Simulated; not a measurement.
System: 1T (CdI2-type) TaS2 (undistorted form, which takes a superstructure on cooling). Method: r²SCAN (plane waves, PAW).

Q: What does this level give for the interlayer binding energy, layer repeat distance and gap between the layers?

A: 
interlayer binding energy: 6.0 meV/Å²
layer repeat distance: 6.194 Å
gap between the layers: 3.168 Å

Note: the cell comes from a level without a dispersion term, which matters for the spacing of layers, chains or molecules; the volume lies 8 % above that of the published cell; the cell has widely spaced layers and the level no dispersion term, so their spacing and the moduli can rest on weak binding.

Spin–orbit coupling is not included.

Cost on a shared machine: roughly 2.1 core-minutes.
